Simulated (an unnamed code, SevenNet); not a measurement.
Elastic constant C11 (GPa) of 20 transition metals, computed with the machine-learned potential SevenNet-l3i5 (trained on PBE and PBE+U data) and with PBE (unnamed code, PAW). The set holds measured phases with no doubt noted on the run or the magnetic state but for the caveats below. 5 more of the class have both values but aren't in it, for one of these reasons: built or high-temperature cells, doubts on the run or the magnetic state, unlike cells, values of zero, layered or molecular crystals. Solids without a value at one level (not run, failed, or a magnetic order lost), or held back for tests, aren't counted.

All rows, in order of the shift (worked out from unrounded values):

```json
[
 {"solid": "fcc Cu", "SevenNet-l3i5": "182", "PBE": "178", "shift (%)": "-2.5"},
 {"solid": "fcc Pd", "SevenNet-l3i5": "204", "PBE": "199", "shift (%)": "-2.5"},
 {"solid": "fcc Ag", "SevenNet-l3i5": "111", "PBE": "111", "shift (%)": "-0.1"},
 {"solid": "fcc Ni", "SevenNet-l3i5": "282", "PBE": "283", "shift (%)": "+0.2"},
 {"solid": "fcc Au", "SevenNet-l3i5": "154", "PBE": "157", "shift (%)": "+1.6"},
 {"solid": "fcc Pt", "SevenNet-l3i5": "295", "PBE": "306", "shift (%)": "+3.5"},
 {"solid": "hcp Sc", "SevenNet-l3i5": "94.9", "PBE": "101", "shift (%)": "+6.1"},
 {"solid": "fcc Rh", "SevenNet-l3i5": "348", "PBE": "412", "shift (%)": "+18.4"},
 {"solid": "hcp Zr", "SevenNet-l3i5": "114", "PBE": "143", "shift (%)": "+26"},
 {"solid": "fcc Ir", "SevenNet-l3i5": "463", "PBE": "584", "shift (%)": "+26"},
 {"solid": "hcp Re", "SevenNet-l3i5": "476", "PBE": "608", "shift (%)": "+28"},
 {"solid": "hcp Ti", "SevenNet-l3i5": "135", "PBE": "176", "shift (%)": "+30"},
 {"solid": "hcp Hf", "SevenNet-l3i5": "136", "PBE": "180", "shift (%)": "+33"},
 {"solid": "hcp Os", "SevenNet-l3i5": "546", "PBE": "731", "shift (%)": "+34"},
 {"solid": "double-hcp La", "SevenNet-l3i5": "36.6", "PBE": "49.6", "shift (%)": "+35"},
 {"solid": "hcp Tc", "SevenNet-l3i5": "359", "PBE": "489", "shift (%)": "+36"},
 {"solid": "hcp Y", "SevenNet-l3i5": "55.5", "PBE": "77.0", "shift (%)": "+39"},
 {"solid": "hcp Ru", "SevenNet-l3i5": "408", "PBE": "567", "shift (%)": "+39"},
 {"solid": "bcc Fe", "SevenNet-l3i5": "130", "PBE": "275", "shift (%)": "+111"},
 {"solid": "hcp Co", "SevenNet-l3i5": "155", "PBE": "352", "shift (%)": "+127"}
]
```

The shift from SevenNet-l3i5 to PBE has a median of +27 %, and eight in ten lie between -0.4 % and +46 %; PBE is the larger in 17 of 20. Each level is at its own cell, so the shift holds the change of volume too.

The unnamed code's runs of these crystals have no spin polarisation, but for bcc Fe, hcp Co, fcc Ni.

Density-functional runs with spin start from parallel moments for bcc Fe, parallel moments for hcp Co, parallel moments for fcc Ni.

Spin–orbit coupling is left out, also for the solids with elements from indium on (fcc Pt, hcp Os, double-hcp La, fcc Ir, hcp Re, hcp Hf, fcc Au); its size isn't shown.

Each level is taken at its own relaxed cell. The unnamed code's density-functional and Hartree–Fock values are scalar-relativistic unless marked +SOC, with PAW data made under PBE.
